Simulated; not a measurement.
Isolated molecules relaxed with PBE0-D4/def2-TZVP; ΔE leaves out vibrations. CCSD(T)/CBS is the MP2 limit (def2-TZVPP, def2-QZVPP) plus CCSD(T) − MP2 in def2-TZVPP, frozen cores. This one scheme is used for every species. Functionals use def2-TZVPP. B3LYP here is the variant with VWN-RPA as its local correlation; programs differ in this. Each species was taken in one conformer, which may not be the lowest.

`C=C(C=S)CF` + H₂ → `C=S` + `C=CCF`  (hydrogenolysis of a C–C bond)

| level | ΔE (kcal/mol) | difference from CCSD(T)/CBS |
| --- | --- | --- |
| PBE-D4 | 2.6 | 3.6 |
| PBE0-D4 | 0.9 | 1.9 |
| B3LYP-D4 | 0.4 | 1.4 |
| ωB97X-V | -1.8 | -0.8 |
| B2PLYP | -1.5 | -0.5 |
| r2SCAN | 1.9 | 2.9 |
| PBE0 | -1.0 | 0.0 |
| B3LYP | -3.0 | -2.0 |
| SCS-MP2/def2-TZVPP | -1.0 | 0.0 |
| CCSD/def2-TZVPP | -3.6 | -2.6 |
| CCSD(T)/def2-TZVPP | -1.4 | -0.4 |
| MP2/def2-QZVPP | 1.8 | 2.8 |
| SCS-MP2/def2-QZVPP | -0.9 | 0.1 |
| HF/CBS(def2) | -8.4 | -7.4 |
| MP2/CBS(def2) | 2.0 | 3.0 |
| CCSD/CBS(def2) | -3.2 | -2.2 |
| CCSD(T)/CBS | -1.0 | 0 |

Largest T1 diagnostic among the species: 0.016.

The D4 term adds +3.4 kcal/mol with B3LYP and +1.9 kcal/mol with PBE0; it sums over pairs of atoms, weighted by their polarisabilities, and B3LYP, whose exchange is more repulsive, gets the larger term. In def2-TZVPP, CCSD(T) changes the Hartree–Fock value by +6.9 kcal/mol (the triples alone add +2.2 kcal/mol) and MP2 changes it by +10.0 kcal/mol.

CCSD(T)/CBS has its own doubt, a few kJ/mol and more with outer-core shells, so smaller differences from it don't rank the levels.

Wall times of runs on species here (2 to 11 atoms): PBE0-D4/def2-TZVPP single point (4 runs), 0.05 to 3.4 s each on 2 to 4 threads; MP2/def2-QZVPP single point, 35 s on 4 threads. They ran on AMD EPYC 7R13 or Arm Neoverse V1 (where recorded). Some hosts were shared, so the times are rough. The program was a development build.
